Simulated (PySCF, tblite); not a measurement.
# C3HNO: changes of charge, electronic excitations, EPR parameters, part 2 of 4

tblite 0.8.0 and PySCF 2.14.0. Atoms count from 0.

## 13. Single point (C3HNO+ (doublet), N#C[CH]C#[O+]): wB97X-D3(BJ)/ma-def2-TZVP

Geometry: PBE0-D3(BJ)/def2-SVP.

The job: settings as JSON, then the geometry in Å.

```
{"job": {"kind": "sp", "xc": "wB97X", "basis": "ma-def2-TZVP", "d3": "d3bj", "grid": 2}, "charge": 1, "multiplicity": 2}
N      2.286632    -0.635245     0.020975
C      1.218898    -0.147509     0.112511
C     -0.021784     0.445969     0.227907
C     -1.180248    -0.291991     0.003238
O     -2.128940    -0.865202    -0.172726
H     -0.145938     1.509568     0.497199
```

The log of the run:

```text
final grid: 61200 points
cycle   1  E = -244.6220558154  dE = -2.765e-02  |g| = 1.284e-01  |ddm| = 2.927e-01
cycle   2  E = -244.6244724031  dE = -2.417e-03  |g| = 1.190e-01  |ddm| = 1.530e-01
cycle   3  E = -244.6295770827  dE = -5.105e-03  |g| = 4.113e-02  |ddm| = 6.721e-02
cycle   4  E = -244.6302459939  dE = -6.689e-04  |g| = 1.060e-02  |ddm| = 2.295e-02
cycle   5  E = -244.6304246030  dE = -1.786e-04  |g| = 6.798e-03  |ddm| = 1.571e-02
cycle   6  E = -244.6305160618  dE = -9.146e-05  |g| = 4.150e-03  |ddm| = 1.273e-02
cycle   7  E = -244.6305398026  dE = -2.374e-05  |g| = 1.928e-03  |ddm| = 5.162e-03
cycle   8  E = -244.6305525712  dE = -1.277e-05  |g| = 8.299e-04  |ddm| = 5.169e-03
cycle   9  E = -244.6305559772  dE = -3.406e-06  |g| = 4.737e-04  |ddm| = 2.658e-03
cycle  10  E = -244.6305566262  dE = -6.490e-07  |g| = 2.023e-04  |ddm| = 1.183e-03
cycle  11  E = -244.6305568023  dE = -1.761e-07  |g| = 6.935e-05  |ddm| = 8.656e-04
cycle  12  E = -244.6305568168  dE = -1.449e-08  |g| = 3.206e-05  |ddm| = 1.958e-04
cycle  13  E = -244.6305568189  dE = -2.126e-09  |g| = 2.523e-05  |ddm| = 6.750e-05
converged SCF energy = -244.6305568189
```

Run time: 10 s. Hardware: 1 thread of Arm Neoverse V1, shared host; peak memory 0.63 GiB.

## 14. Single point (C3HNO): wB97X-D3(BJ)/ma-def2-TZVP in dichloromethane

Geometry: PBE0-D3(BJ)/def2-SVP.

The job: settings as JSON, then the geometry in Å.

```
{"job": {"kind": "sp", "xc": "wB97X", "basis": "ma-def2-TZVP", "d3": "d3bj", "grid": 2, "solvent": "dichloromethane"}, "charge": 0, "multiplicity": 1}
N      2.275668    -0.672530     0.024638
C      1.228991    -0.179642     0.116274
C     -0.043015     0.430419     0.231817
C     -1.166261    -0.247967     0.013156
O     -2.151325    -0.814815    -0.169059
H     -0.140640     1.485106     0.506942
```

The log of the run:

```text
final grid: 61200 points
cycle   1  E = -245.0120592592  dE = -1.066e-03  |g| = 5.366e-02  |ddm| = 1.645e-01
cycle   2  E = -245.0116928667  dE =  3.664e-04  |g| = 7.077e-02  |ddm| = 8.748e-02
cycle   3  E = -245.0126830260  dE = -9.902e-04  |g| = 5.684e-03  |ddm| = 3.561e-02
cycle   4  E = -245.0126955987  dE = -1.257e-05  |g| = 3.278e-03  |ddm| = 1.790e-02
cycle   5  E = -245.0126987503  dE = -3.152e-06  |g| = 9.954e-04  |ddm| = 9.299e-03
cycle   6  E = -245.0126990174  dE = -2.672e-07  |g| = 3.010e-04  |ddm| = 1.680e-03
cycle   7  E = -245.0126990683  dE = -5.084e-08  |g| = 1.118e-04  |ddm| = 8.773e-04
cycle   8  E = -245.0126990773  dE = -9.015e-09  |g| = 3.526e-05  |ddm| = 3.289e-04
converged SCF energy = -245.0126990773
```

Run time: 4.5 s. Hardware: 1 thread of Arm Neoverse V1, shared host; peak memory 0.63 GiB.

## 15. Single point (C3HNO+ (doublet), N#C[CH]C#[O+]): wB97X-D3(BJ)/ma-def2-TZVP in dichloromethane

Geometry: PBE0-D3(BJ)/def2-SVP.

The job: settings as JSON, then the geometry in Å.

```
{"job": {"kind": "sp", "xc": "wB97X", "basis": "ma-def2-TZVP", "d3": "d3bj", "grid": 2, "solvent": "dichloromethane"}, "charge": 1, "multiplicity": 2}
N      2.286632    -0.635245     0.020975
C      1.218898    -0.147509     0.112511
C     -0.021784     0.445969     0.227907
C     -1.180248    -0.291991     0.003238
O     -2.128940    -0.865202    -0.172726
H     -0.145938     1.509568     0.497199
```

The log of the run:

```text
final grid: 61200 points
cycle   1  E = -244.7285718515  dE = -1.635e-03  |g| = 5.900e-02  |ddm| = 1.697e-01
cycle   2  E = -244.7275613785  dE =  1.010e-03  |g| = 8.032e-02  |ddm| = 8.641e-02
cycle   3  E = -244.7301498136  dE = -2.588e-03  |g| = 6.924e-03  |ddm| = 3.852e-02
cycle   4  E = -244.7302226673  dE = -7.285e-05  |g| = 5.485e-03  |ddm| = 1.483e-02
cycle   5  E = -244.7302682605  dE = -4.559e-05  |g| = 2.474e-03  |ddm| = 1.087e-02
cycle   6  E = -244.7302882472  dE = -1.999e-05  |g| = 1.454e-03  |ddm| = 5.311e-03
cycle   7  E = -244.7303006943  dE = -1.245e-05  |g| = 6.059e-04  |ddm| = 5.589e-03
cycle   8  E = -244.7303022971  dE = -1.603e-06  |g| = 2.720e-04  |ddm| = 2.268e-03
cycle   9  E = -244.7303025463  dE = -2.492e-07  |g| = 1.413e-04  |ddm| = 8.333e-04
cycle  10  E = -244.7303026081  dE = -6.178e-08  |g| = 5.825e-05  |ddm| = 4.164e-04
cycle  11  E = -244.7303026178  dE = -9.686e-09  |g| = 3.336e-05  |ddm| = 1.483e-04
converged SCF energy = -244.7303026178
```

Wall time 12 s (1 thread of Arm Neoverse V1, shared host); peak memory 0.63 GiB.

## 16. Changes of charge: wB97X-D3(BJ)/ma-def2-TZVP

This step combines the energies above: geometries from PBE0-D3(BJ)/def2-SVP, zero-point and thermal terms from PBE0-D3(BJ)/def2-SVP.

The job: settings as JSON, then the geometry in Å.

```
{"job": {"kind": "rx", "dirs": [1], "geom": {"xc": "PBE0", "basis": "def2-SVP", "d3": "d3bj", "grid": 1}, "hess": 1, "level": {"xc": "wB97X", "basis": "ma-def2-TZVP", "d3": "d3bj", "solvents": ["dichloromethane"]}}, "charge": 0, "multiplicity": 1}
N      2.275668    -0.672530     0.024638
C      1.228991    -0.179642     0.116274
C     -0.043015     0.430419     0.231817
C     -1.166261    -0.247967     0.013156
O     -2.151325    -0.814815    -0.169059
H     -0.140640     1.485106     0.506942
```

Output (the driver's rows laid out field by field):

```text
ionisation and electron attachment, wB97X-D3(BJ)/ma-def2-TZVP // PBE0-D3(BJ)/def2-SVP

row 1
  change                  oxidation
  charge                  1
  multiplicity            2
  vertical_ev             10.2972
  vertical_s2             0.781
  formula                 C3HNO
  smiles                  N#C[CH]C#[O+]
  kept                    yes
  pieces                  1
  point_group             Cs
  adiabatic_electronic_ev 10.1311
  adiabatic_ev            10.1041
  free_energy_ev          10.0829
  s2                      0.782
  bonds_moved             2 3 1.33 1.392; 1 2 1.415 1.38; 3 4 1.151 1.122; 0 1 1.161 1.177
  spin_on                 2 C 0.526; 0 N 0.491; 1 C -0.179; 4 O 0.169
  charge_moved            0 N 0.279; 2 C 0.26; 4 O 0.233; 3 C 0.114
  vertical_back_ev        9.9281
  relaxation_parent_ev    0.203
  relaxation_ion_ev       0.1661
  reorganisation_ev       0.3691
  solution                solvent dichloromethane, absolute_potential_v 7.6362, solvation_parent_kj -25.82, solvation_ion_kj -261.88
```

Run time: 3 min. Hardware: 1 thread of Arm Neoverse V1, shared host; peak memory 0.63 GiB.

Energy taken up on oxidation, or given off on reduction (eV; adiabatic with zero-point energy):

| change | product | vertical | adiabatic | free energy | reorganisation | ⟨S²⟩ |
| --- | --- | --- | --- | --- | --- | --- |
| oxidation (multiplicity 2) | N#C[CH]C#[O+] | 10.30 | 10.10 | 10.08 | 0.37 | 0.78 |

On oxidation to multiplicity 2 charge changes most on N0 (+0.28 e), C2 (+0.26 e), O4 (+0.23 e); the spin sits on C2 (0.53), N0 (0.49), C1 (-0.18); the bond C2–C3 goes from 1.330 to 1.392 Å; the absolute potential is 7.64 V in dichloromethane.

## 17. Electronic excitations: TDDFT PBE0/def2-SVPD

The job: settings as JSON, then the geometry in Å.

```
{"job": {"kind": "uv", "xc": "PBE0", "basis": "def2-SVPD", "nstates": 6, "ntriplets": 0}, "charge": 0, "multiplicity": 1}
N      2.275668    -0.672530     0.024638
C      1.228991    -0.179642     0.116274
C     -0.043015     0.430419     0.231817
C     -1.166261    -0.247967     0.013156
O     -2.151325    -0.814815    -0.169059
H     -0.140640     1.485106     0.506942
```

With the program's defaults for keys left out, this is: TDDFT PBE0/def2-SVPD, vertical, gas phase, core orbitals frozen in the response.

The log of the run:

```text
coarse grid: 6032 points
cycle   1  E = -244.2299412422  dE =  8.845e-01  |g| = 7.177e-01  |ddm| = 3.407e+00
cycle   2  E = -243.7137745639  dE =  5.162e-01  |g| = 1.753e+00  |ddm| = 2.227e+00
cycle   3  E = -244.3407770681  dE = -6.270e-01  |g| = 1.591e-01  |ddm| = 1.635e+00
cycle   4  E = -244.3462795766  dE = -5.503e-03  |g| = 7.226e-02  |ddm| = 2.658e-01
cycle   5  E = -244.3475813268  dE = -1.302e-03  |g| = 9.006e-03  |ddm| = 9.406e-02
cycle   6  E = -244.3476017898  dE = -2.046e-05  |g| = 2.549e-03  |ddm| = 1.517e-02
cycle   7  E = -244.3476022783  dE = -4.884e-07  |g| = 2.218e-03  |ddm| = 4.174e-03
final grid: 61200 points
cycle   8  E = -244.3868266449  dE =  1.728e-08  |g| = 8.451e-03  |ddm| = 3.748e-02
cycle   9  E = -244.3867603213  dE =  6.632e-05  |g| = 1.994e-02  |ddm| = 2.176e-02
cycle  10  E = -244.3868409841  dE = -8.066e-05  |g| = 1.052e-03  |ddm| = 1.598e-02
cycle  11  E = -244.3868411939  dE = -2.098e-07  |g| = 4.631e-04  |ddm| = 1.577e-03
cycle  12  E = -244.3868412407  dE = -4.681e-08  |g| = 4.090e-05  |ddm| = 4.444e-04
cycle  13  E = -244.3868412412  dE = -4.359e-10  |g| = 1.051e-05  |ddm| = 7.792e-05
converged SCF energy = -244.3868412412

Static polarisability (au): isotropic 42.821, principal 27.271 35.189 66.003

Singlet excitations
state   eV       nm        f      main configurations
  1   3.6599    338.8   0.00018   H->L 0.98
  2   6.3778    194.4   0.00143   H->L+2 0.48, H->L+3 0.42
  3   6.3804    194.3   0.04254   H-1->L 0.69, H->L+1 0.25
  4   6.7196    184.5   0.20542   H->L+1 0.51, H-1->L 0.28, H-2->L 0.13
  5   6.7865    182.7   0.00496   H->L+2 0.50, H->L+3 0.45
  6   7.1715    172.9   0.00001   H-3->L 0.89, H->L+3 0.08
```

Wall time 5.1 s (1 thread of Arm Neoverse V1, shared host).

The orbitals next to the gap, with their largest atomic shares:

| orbital | eV | atoms |
| --- | --- | --- |
| HOMO−3 | -10.97 | C1 36 %, N0 32 %, C2 18 % |
| HOMO−2 | -10.59 | N0 81 %, C1 17 % |
| HOMO−1 | -10.02 | N0 49 %, C1 40 %, C2 7 % |
| HOMO | -7.95 | C2 30 %, N0 23 %, C3 16 % |
| LUMO | -2.33 | C3 40 %, O4 32 %, C2 14 % |
| LUMO+1 | -0.72 | C3 29 %, O4 20 %, N0 18 % |
| LUMO+2 | 0.08 | C3 36 %, C2 18 %, C1 14 % |

With each of the 6 states as a Gaussian band of 0.4 eV half-width at 1/e, the curve within the window shown has maxima at 186 nm (ε 9,400) L/(mol cm). Beyond the last state computed it falls off for lack of states. The curve at chosen wavelengths:

| nm | ε (L/mol/cm) |
| --- | --- |
| 166 | 255 |
| 176 | 4502 |
| 185 | 9422 |
| 195 | 5547 |
| 204 | 1661 |
| 214 | 250 |
| 223 | 29 |
| 233 | 2 |
| 242 | 0 |
| 252 | 0 |
| 262 | 0 |
| 271 | 0 |
| 281 | 0 |
| 290 | 1 |
| 300 | 2 |
| 309 | 3 |
| 319 | 5 |
| 329 | 7 |
| 338 | 7 |
| 348 | 7 |
| 357 | 6 |
| 367 | 4 |
| 376 | 3 |
| 386 | 2 |
| 395 | 1 |
| 405 | 1 |

Ground-state properties from the same run:

| property | computed |
| --- | --- |
| dipole moment (D) | 3.69 |
| polarisability (Å³) | 6.35 |
| HOMO–LUMO gap (eV) | 5.61 |
| −ε(HOMO) (eV) | 7.95 |

## 18. EPR parameters (C₃HNO+ (doublet), N#C[CH]C#[O+]): UKS B3LYP, pcH-1 on C H N O

The job: settings as JSON, then the geometry in Å.

```
{"job": {"kind": "epr", "basis": "pcH-1"}, "charge": 1, "multiplicity": 2}
N      2.286632    -0.635245     0.020975
C      1.218898    -0.147509     0.112511
C     -0.021784     0.445969     0.227907
C     -1.180248    -0.291991     0.003238
O     -2.128940    -0.865202    -0.172726
H     -0.145938     1.509568     0.497199
```

With the program's defaults for keys left out, this is: UKS B3LYP, pcH-1 on C H N O, non-relativistic, mean-field spin-orbit, GIAO.

The log of the run:

```text
UKS, coarse grid
  cycle   1  E = -244.29946163  |g| = 6.11e-01
  cycle   2  E = -243.07990194  |g| = 1.84e+00
  cycle   3  E = -244.47730060  |g| = 1.04e-01
  cycle   4  E = -244.47986413  |g| = 9.33e-02
  cycle   5  E = -244.48321297  |g| = 3.96e-02
  cycle   6  E = -244.48392290  |g| = 1.13e-02
  cycle   7  E = -244.48403511  |g| = 4.20e-03
  cycle   8  E = -244.48406784  |g| = 2.70e-03
  cycle   9  E = -244.48407540  |g| = 1.09e-03
  cycle  10  E = -244.48407750  |g| = 4.21e-04
UKS, final grid
  cycle   1  E = -244.48407933  |g| = 6.26e-04
  cycle   2  E = -244.48407853  |g| = 1.55e-03
  cycle   3  E = -244.48407959  |g| = 1.59e-04
  cycle   4  E = -244.48407961  |g| = 1.33e-04
  cycle   5  E = -244.48407963  |g| = 1.05e-04
  cycle   6  E = -244.48407964  |g| = 2.04e-05
E = -244.48407964 Eh   <S^2> = 0.7673 (exact 0.7500)
g shifts (ppm)      1          2          3
  rmc          -209       -209       -209
  gc             -3         46         47
  oz_so         135       1530       2777
  total         -77       1367       2615
hyperfine (MHz)  atom isotope    a_iso     a_fc   dipolar eigenvalues
    0   14N       9.53       9.53    -23.11    -17.51     40.62
    1   13C     -50.74     -50.74    -11.05     -7.51     18.55
    2   13C      48.90      48.90    -46.66    -45.89     92.55
    3   13C     -39.02     -39.02     -9.15      2.88      6.27
    4   17O     -10.88     -10.88    -51.81     23.70     28.11
    5    1H     -44.49     -44.49    -19.09     -3.46     22.55
```

Wall time 12 s (1 thread of Arm Neoverse V1, shared host).

Principal g values 2.00224, 2.00369, 2.00493; g(iso) = 2.00362, against 2.00232 for a free electron.

Hyperfine couplings, nucleus by nucleus at this fixed geometry (no averaging over rotations):

| nuclei | isotope | a(iso) (MHz) | a(iso) (G, at g = 2.0023) | largest dipolar term (MHz) |
| --- | --- | --- | --- | --- |
| C1 | 13C | -50.7 | -18.1 | 18.6 |
| C2 | 13C | 48.9 | 17.4 | 92.6 |
| H5 | 1H | -44.5 | -15.9 | 22.6 |
| C3 | 13C | -39.0 | -13.9 | -9.1 |
| O4 | 17O | -10.9 | -3.9 | -51.8 |
| N0 | 14N | 9.5 | 3.4 | 40.6 |

Mulliken spin populations:

| atom | value (e) |
| --- | --- |
| N0 | 0.47 |
| C1 | -0.17 |
| C2 | 0.55 |
| C3 | 0.01 |
| O4 | 0.16 |
| H5 | -0.02 |

In first order the couplings over 0.8 MHz of 1H, 14N give 6 distinct lines over 22.7 G.

## 19. Spectra of the species

The job: settings as JSON, then the geometry in Å.

```
{"job": {"kind": "rx", "dirs": [1], "geom": {"xc": "PBE0", "basis": "def2-SVP", "d3": "d3bj", "grid": 1}, "hess": 1, "level": {"xc": "wB97X", "basis": "ma-def2-TZVP", "d3": "d3bj", "solvents": ["dichloromethane"]}, "spectra": true}, "charge": 0, "multiplicity": 1}
N      2.275668    -0.672530     0.024638
C      1.228991    -0.179642     0.116274
C     -0.043015     0.430419     0.231817
C     -1.166261    -0.247967     0.013156
O     -2.151325    -0.814815    -0.169059
H     -0.140640     1.485106     0.506942
```

The log of the run:

```text
uv N#CC=C=O +0: TDDFT PBE0/def2-SVPD, vertical, gas phase, core orbitals frozen in the response
epr N#C[CH]C#[O+] +1: UKS B3LYP, pcH-1 on C H N O, non-relativistic, mean-field spin-orbit, GIAO
```

Run time: 17 s. Hardware: 1 thread of Arm Neoverse V1, shared host.

This step only lists the spectra that were run on the species above.

## 20. Single point (C3HNO): wB97X-D3(BJ)/def2-TZVP

Geometry: PBE0-D3(BJ)/def2-SVP.

The job: settings as JSON, then the geometry in Å.

```
{"job": {"kind": "sp", "xc": "wB97X", "basis": "def2-TZVP", "d3": "d3bj", "grid": 2}, "charge": 0, "multiplicity": 1}
N      2.275668    -0.672530     0.024638
C      1.228991    -0.179642     0.116274
C     -0.043015     0.430419     0.231817
C     -1.166261    -0.247967     0.013156
O     -2.151325    -0.814815    -0.169059
H     -0.140640     1.485106     0.506942
```

The log of the run:

```text
coarse grid: 6032 points
cycle   1  E = -244.8369300769  dE =  1.015e+00  |g| = 8.598e-01  |ddm| = 2.293e+00
cycle   2  E = -244.6230814281  dE =  2.138e-01  |g| = 1.443e+00  |ddm| = 1.347e+00
cycle   3  E = -245.0083363448  dE = -3.853e-01  |g| = 9.027e-02  |ddm| = 8.182e-01
cycle   4  E = -245.0098767333  dE = -1.540e-03  |g| = 4.898e-02  |ddm| = 1.058e-01
cycle   5  E = -245.0104737457  dE = -5.970e-04  |g| = 1.108e-02  |ddm| = 4.137e-02
cycle   6  E = -245.0105107765  dE = -3.703e-05  |g| = 6.626e-03  |ddm| = 1.751e-02
cycle   7  E = -245.0105221881  dE = -1.141e-05  |g| = 2.104e-03  |ddm| = 5.388e-03
cycle   8  E = -245.0105244377  dE = -2.250e-06  |g| = 5.933e-04  |ddm| = 4.138e-03
final grid: 61200 points
cycle   9  E = -245.0023072450  dE = -2.294e-05  |g| = 4.707e-03  |ddm| = 5.307e-02
cycle  10  E = -245.0023037960  dE =  3.449e-06  |g| = 6.580e-03  |ddm| = 5.389e-03
cycle  11  E = -245.0023108301  dE = -7.034e-06  |g| = 3.249e-04  |ddm| = 2.964e-03
cycle  12  E = -245.0023108410  dE = -1.088e-08  |g| = 3.099e-04  |ddm| = 4.111e-04
cycle  13  E = -245.0023108604  dE = -1.939e-08  |g| = 4.862e-05  |ddm| = 2.057e-04
cycle  14  E = -245.0023108611  dE = -6.885e-10  |g| = 1.409e-05  |ddm| = 5.859e-05
converged SCF energy = -245.0023108611
```

It took 5 s on 1 thread of Arm Neoverse V1, shared host; peak memory 0.56 GiB.

## 21. Single point (C3HNO+ (doublet)): wB97X-D3(BJ)/def2-TZVP

Geometry: PBE0-D3(BJ)/def2-SVP, that of another charge or spin state.

The job: settings as JSON, then the geometry in Å.

```
{"job": {"kind": "sp", "xc": "wB97X", "basis": "def2-TZVP", "d3": "d3bj", "grid": 2}, "charge": 1, "multiplicity": 2}
N      2.275668    -0.672530     0.024638
C      1.228991    -0.179642     0.116274
C     -0.043015     0.430419     0.231817
C     -1.166261    -0.247967     0.013156
O     -2.151325    -0.814815    -0.169059
H     -0.140640     1.485106     0.506942
```

The log of the run:

```text
final grid: 61200 points
cycle   1  E = -244.6167730770  dE = -2.721e-02  |g| = 1.196e-01  |ddm| = 3.435e-01
cycle   2  E = -244.6193168851  dE = -2.544e-03  |g| = 1.026e-01  |ddm| = 1.292e-01
cycle   3  E = -244.6232481542  dE = -3.931e-03  |g| = 4.461e-02  |ddm| = 6.137e-02
cycle   4  E = -244.6240173828  dE = -7.692e-04  |g| = 9.705e-03  |ddm| = 2.287e-02
cycle   5  E = -244.6241777192  dE = -1.603e-04  |g| = 5.417e-03  |ddm| = 1.375e-02
cycle   6  E = -244.6242544130  dE = -7.669e-05  |g| = 2.057e-03  |ddm| = 1.146e-02
cycle   7  E = -244.6242688419  dE = -1.443e-05  |g| = 1.179e-03  |ddm| = 5.292e-03
cycle   8  E = -244.6242722334  dE = -3.391e-06  |g| = 8.119e-04  |ddm| = 2.081e-03
cycle   9  E = -244.6242738530  dE = -1.620e-06  |g| = 4.214e-04  |ddm| = 1.606e-03
cycle  10  E = -244.6242742227  dE = -3.698e-07  |g| = 1.774e-04  |ddm| = 7.709e-04
cycle  11  E = -244.6242743619  dE = -1.392e-07  |g| = 7.481e-05  |ddm| = 6.759e-04
cycle  12  E = -244.6242743796  dE = -1.765e-08  |g| = 3.690e-05  |ddm| = 1.947e-04
cycle  13  E = -244.6242743826  dE = -3.057e-09  |g| = 3.337e-05  |ddm| = 6.424e-05
converged SCF energy = -244.6242743826
```

Run time: 9.2 s. Hardware: 1 thread of Arm Neoverse V1, shared host; peak memory 0.59 GiB.

## 22. Single point (C₃HNO): wB97X-D3(BJ)/def2-TZVP

Geometry: PBE0-D3(BJ)/def2-SVP, that of another charge or spin state.

The job: settings as JSON, then the geometry in Å.

```
{"job": {"kind": "sp", "xc": "wB97X", "basis": "def2-TZVP", "d3": "d3bj", "grid": 2}, "charge": 0, "multiplicity": 1}
N      2.286632    -0.635245     0.020975
C      1.218898    -0.147509     0.112511
C     -0.021784     0.445969     0.227907
C     -1.180248    -0.291991     0.003238
O     -2.128940    -0.865202    -0.172726
H     -0.145938     1.509568     0.497199
```

The log of the run:

```text
coarse grid: 6032 points
cycle   1  E = -244.8253016650  dE =  1.009e+00  |g| = 8.612e-01  |ddm| = 2.299e+00
cycle   2  E = -244.6233228765  dE =  2.020e-01  |g| = 1.419e+00  |ddm| = 1.464e+00
cycle   3  E = -245.0003644215  dE = -3.770e-01  |g| = 9.462e-02  |ddm| = 9.009e-01
cycle   4  E = -245.0020808002  dE = -1.716e-03  |g| = 5.150e-02  |ddm| = 1.096e-01
cycle   5  E = -245.0027685203  dE = -6.877e-04  |g| = 9.276e-03  |ddm| = 4.501e-02
cycle   6  E = -245.0028027857  dE = -3.427e-05  |g| = 5.447e-03  |ddm| = 1.468e-02
cycle   7  E = -245.0028107347  dE = -7.949e-06  |g| = 2.198e-03  |ddm| = 7.653e-03
final grid: 61200 points
cycle   8  E = -244.9948377053  dE = -2.200e-05  |g| = 6.990e-03  |ddm| = 5.241e-02
cycle   9  E = -244.9948309472  dE =  6.758e-06  |g| = 9.579e-03  |ddm| = 7.792e-03
cycle  10  E = -244.9948459338  dE = -1.499e-05  |g| = 2.472e-04  |ddm| = 4.314e-03
cycle  11  E = -244.9948459607  dE = -2.692e-08  |g| = 2.427e-04  |ddm| = 3.954e-04
cycle  12  E = -244.9948459734  dE = -1.271e-08  |g| = 6.979e-05  |ddm| = 2.086e-04
cycle  13  E = -244.9948459756  dE = -2.151e-09  |g| = 3.382e-05  |ddm| = 9.735e-05
converged SCF energy = -244.9948459756
```

Wall time 5 s (1 thread of Arm Neoverse V1, shared host); peak memory 0.57 GiB.

## 23. Single point (C3HNO+ (doublet), N#C[CH]C#[O+]): wB97X-D3(BJ)/def2-TZVP

Geometry: PBE0-D3(BJ)/def2-SVP.

The job: settings as JSON, then the geometry in Å.

```
{"job": {"kind": "sp", "xc": "wB97X", "basis": "def2-TZVP", "d3": "d3bj", "grid": 2}, "charge": 1, "multiplicity": 2}
N      2.286632    -0.635245     0.020975
C      1.218898    -0.147509     0.112511
C     -0.021784     0.445969     0.227907
C     -1.180248    -0.291991     0.003238
O     -2.128940    -0.865202    -0.172726
H     -0.145938     1.509568     0.497199
```

The log of the run:

```text
final grid: 61200 points
cycle   1  E = -244.6219337580  dE = -2.728e-02  |g| = 1.281e-01  |ddm| = 3.642e-01
cycle   2  E = -244.6242861204  dE = -2.352e-03  |g| = 1.192e-01  |ddm| = 1.361e-01
cycle   3  E = -244.6294066808  dE = -5.121e-03  |g| = 4.096e-02  |ddm| = 6.470e-02
cycle   4  E = -244.6300710566  dE = -6.644e-04  |g| = 1.057e-02  |ddm| = 2.175e-02
cycle   5  E = -244.6302492181  dE = -1.782e-04  |g| = 6.782e-03  |ddm| = 1.387e-02
cycle   6  E = -244.6303407124  dE = -9.149e-05  |g| = 4.137e-03  |ddm| = 1.190e-02
cycle   7  E = -244.6303640898  dE = -2.338e-05  |g| = 1.910e-03  |ddm| = 4.897e-03
cycle   8  E = -244.6303766226  dE = -1.253e-05  |g| = 8.292e-04  |ddm| = 4.888e-03
cycle   9  E = -244.6303800393  dE = -3.417e-06  |g| = 4.706e-04  |ddm| = 2.569e-03
cycle  10  E = -244.6303806752  dE = -6.359e-07  |g| = 1.994e-04  |ddm| = 1.121e-03
cycle  11  E = -244.6303808456  dE = -1.703e-07  |g| = 6.931e-05  |ddm| = 8.019e-04
cycle  12  E = -244.6303808601  dE = -1.453e-08  |g| = 3.207e-05  |ddm| = 1.748e-04
cycle  13  E = -244.6303808621  dE = -2.036e-09  |g| = 2.559e-05  |ddm| = 5.543e-05
converged SCF energy = -244.6303808621
```

Run time: 9.1 s. Hardware: 1 thread of Arm Neoverse V1, shared host; peak memory 0.59 GiB.

(Part 2 of 4 ends here.)
